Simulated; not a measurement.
We consider cubic perovskite KNbO3 (cubic high-temperature phase), described by PBE-D3(BJ) (PAW).

Run with plane-wave cutoff 520 eV, 8×8×8 k mesh, Fermi–Dirac smearing 0.01 eV, no spin polarisation, scalar-relativistic PAW data made under PBE.

Pressure at four volumes; x = ln(V/12.837 Å³). One pressure is withheld.

```json
[
 {"V (Å³/atom)": "12.067", "x": "-0.0619", "P (GPa)": "?"},
 {"V (Å³/atom)": "12.324", "x": "-0.0408", "P (GPa)": "8.17"},
 {"V (Å³/atom)": "12.837", "x": "0.0000", "P (GPa)": "0.00"},
 {"V (Å³/atom)": "13.608", "x": "0.0583", "P (GPa)": "-9.33"}
]
```

Question: Pass a parabola P(x) through the three rows shown, estimate the bulk modulus and its pressure derivative near zero pressure, and predict the withheld pressure.

Answer: Slopes between the rows: (0.00 − (8.17))/(0.0000 − (-0.0408)) = -200.25 and (-9.33 − (0.00))/(0.0583 − (0.0000)) = -160.03 GPa. Their difference over the span 0.0991 is c = 40.22/0.0991 = 405.9 GPa, so P(x) = 8.17 + (-200.25)(x − (-0.0408)) + 405.9 (x − (-0.0408))(x − (0.0000)). At the middle row B = −dP/dx = −[-200.25 + 405.9 × 0.0408] = 183.7 GPa, and B′ = dB/dP = 2c/B = 4.4. At x = -0.0619 the parabola gives 12.93 GPa; the run gives 12.98 GPa. The Birch–Murnaghan fit to the energies at all volumes has B0 = 183 GPa and B′ = 4.5.

Note: the relaxation could not lower the start's symmetry, so the cell can be a saddle point above a distorted one.
